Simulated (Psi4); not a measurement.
# UB3LYP/def2-TZVPD (density fitting, sweep point 4) run of C2HClF (SMILES [H]/[C]=C(\F)Cl)

Aim: the vertical ionisation energy of C2HClF at UB3LYP/def2-TZVPD (density fitting, sweep point 4), from 2 runs. 

The calculation is run with Psi4 1.11.

## Step 1: The molecule

The species is C2HClF (5 atoms), meant as a doublet with charge 0. As SMILES, `[H]/[C]=C(\F)Cl`. Geometry: relaxed at GFN2-xTB.

Bond lengths: C1–C2 1.280 Å, C2–F3 1.352 Å, C2–Cl4 1.746 Å, C1–H5 1.055 Å. Angles: C1–C2–F3 127.0°, C1–C2–Cl4 123.0°, F3–C2–Cl4 110.1°, C2–C1–H5 156.5°.

## Step 2: The energy at UB3LYP/def2-TZVPD (density fitting, sweep point 4)

File calc.dat:

```
memory 1.6 GB

molecule {
  0 2
  C      1.42022367     0.40158570     0.94533549
  C     -0.53496257    -0.17134147    -0.35959598
  F     -2.39908290     1.40743022    -1.10881570
  Cl    -1.14095994    -3.22982541    -1.43681546
  H      2.65478175     1.59215095     1.95991055
  units au
  symmetry c1
}

set {
  basis                def2-TZVPD
  reference            uks
  puream               true
  scf_type             df
  dft_radial_points    99
  dft_spherical_points 590
  maxiter              150
}

e_tot = energy('b3lyp')
```

The run is started by

```sh
psi4 calc.dat calc.out -n 1
```

calc.out:

```text
[...]
  Running in c1 symmetry.
[...]
  Nuclear repulsion =  139.407243791438844
[...]
  Multiplicity = 2
[...]
  Nalpha       = 20
  Nbeta        = 19
[...]
    Number of basis functions: 169
[...]
   @DF-UKS iter   1:  -636.45965118258982    2.40288e-02   4.93079e-03 ADIIS/DIIS
[...]
   @DF-UKS iter  12:  -636.83639201376081   -1.74693e-07   5.01424e-07 DIIS
[...]
   @S^2 Observed:                7.581975298E-01
[...]
    Orbital Energies [Eh]
    ---------------------
    Alpha Occupied:
       1A   -101.554757     2A    -24.726293     3A    -10.332192
       4A    -10.226918     5A     -9.486284     6A     -7.248548
       7A     -7.239260     8A     -7.238860     9A     -1.258715
      10A     -0.895852    11A     -0.788368    12A     -0.623403
      13A     -0.559854    14A     -0.527330    15A     -0.500882
      16A     -0.425587    17A     -0.374384    18A     -0.353246
      19A     -0.293222    20A     -0.281480
    Alpha Virtual:
      21A     -0.019369    22A     -0.007925    23A      0.010809
      24A      0.026097    25A      0.043412    26A      0.051402
[...]
  @DF-UKS Final Energy:  -636.83639201376081
   => Energetics <=
    Nuclear Repulsion Energy =            139.4072437914388445
    One-Electron Energy =               -1154.2770205332417390
    Two-Electron Energy =                 418.2778737047809159
    DFT Exchange-Correlation Energy =     -40.2444889767387792
    Empirical Dispersion Energy =           0.0000000000000000
    VV10 Nonlocal Energy =                  0.0000000000000000
    Total Energy =                       -636.8363920137607010
[...]
 Multipole Moments:
 ------------------------------------------------------------------------------------
     Multipole            Electronic (a.u.)      Nuclear  (a.u.)        Total (a.u.)
 ------------------------------------------------------------------------------------
 L = 1.  Multiply by 2.5417464519 to convert [e a0] to [Debye]
 Dipole X            :         -2.1364918            2.6217606            0.4852688
 Dipole Y            :         -0.9585028            1.1466603            0.1881575
 Dipole Z            :         -1.5031991            1.8372082            0.3340091
 Magnitude           :                                                    0.6184264
[...]
```

It took 32 s on 1 thread of Intel Xeon Platinum 8488C (Sapphire Rapids), shared host; peak memory 0.89 GiB.

## Step 3: The singlet cation

File c2hclf.in:

```
memory 1600 mb

molecule m {
  1 1
  C      1.42022367     0.40158570     0.94533549
  C     -0.53496257    -0.17134147    -0.35959598
  F     -2.39908290     1.40743022    -1.10881570
  Cl    -1.14095994    -3.22982541    -1.43681546
  H      2.65478175     1.59215095     1.95991055
  units bohr
  symmetry c1
}

set reference rks
set puream true
set scf_type df
set dft_radial_points 99
set dft_spherical_points 590

energy('b3lyp/def2-TZVPD')
```

The run is started by

```sh
psi4 -i c2hclf.in -o c2hclf.out -n 1
```

c2hclf.out:

```text
[...]
  Running in c1 symmetry.
[...]
  Nuclear repulsion =  139.407243791438844
[...]
  Multiplicity = 1
[...]
  Nalpha       = 19
  Nbeta        = 19
[...]
    Number of basis functions: 169
[...]
   @DF-RKS iter   1:  -636.13940343843751    3.44277e-01   4.43849e-03 DIIS/ADIIS
[...]
   @DF-RKS iter  10:  -636.45582331921219   -1.78568e-08   3.34643e-07 DIIS
[...]
    Orbital Energies [Eh]
    ---------------------
    Doubly Occupied:
       1A   -101.825134     2A    -24.986620     3A    -10.619994
       4A    -10.584705     5A     -9.753116     6A     -7.516189
       7A     -7.506486     8A     -7.504634     9A     -1.508233
      10A     -1.160955    11A     -1.068833    12A     -0.883601
      13A     -0.836906    14A     -0.777647    15A     -0.751770
      16A     -0.674403    17A     -0.627754    18A     -0.594385
      19A     -0.562616
[...]
  @DF-RKS Final Energy:  -636.45582331921219
   => Energetics <=
    Nuclear Repulsion Energy =            139.4072437914388445
    One-Electron Energy =               -1143.7214993317145399
    Two-Electron Energy =                 407.7976279814683380
    DFT Exchange-Correlation Energy =     -39.9391957604048429
    Empirical Dispersion Energy =           0.0000000000000000
    VV10 Nonlocal Energy =                  0.0000000000000000
    Total Energy =                       -636.4558233192121861
[...]
 Multipole Moments:
 ------------------------------------------------------------------------------------
     Multipole            Electronic (a.u.)      Nuclear  (a.u.)        Total (a.u.)
 ------------------------------------------------------------------------------------
 L = 1.  Multiply by 2.5417464519 to convert [e a0] to [Debye]
 Dipole X            :         -1.0949888            2.6217606            1.5267718
 Dipole Y            :         -0.6228933            1.1466603            0.5237670
 Dipole Z            :         -0.8009886            1.8372082            1.0362196
 Magnitude           :                                                    1.9181019
[...]
```

Wall time 17 s (1 thread of Intel Xeon Platinum 8488C (Sapphire Rapids), shared host); peak memory 0.88 GiB.

## Step 4: What came out

Level: UB3LYP/def2-TZVPD (density fitting, sweep point 4).

| quantity | value |
| --- | --- |
| doublet C2HClF: total energy | -636.83639 Eh |
| doublet C2HClF: dipole moment | 1.57 D |
| doublet C2HClF: HOMO energy (highest over α and β) | -7.66 eV |
| doublet C2HClF: LUMO energy (lowest over α and β) | -3.57 eV |
| doublet C2HClF: ⟨S²⟩ | 0.758 |
| singlet cation: total energy | -636.45582 Eh |
| singlet cation: HOMO energy | -15.31 eV |
| singlet cation: LUMO energy | -12.88 eV |
| singlet cation: HOMO–LUMO gap | 2.43 eV |
| vertical ionisation energy (to the singlet cation) | 10.356 eV |

The vertical ionisation energy comes to 10.36 eV (239 kcal/mol). Only the singlet of the ionised species was computed; a triplet could lie lower.
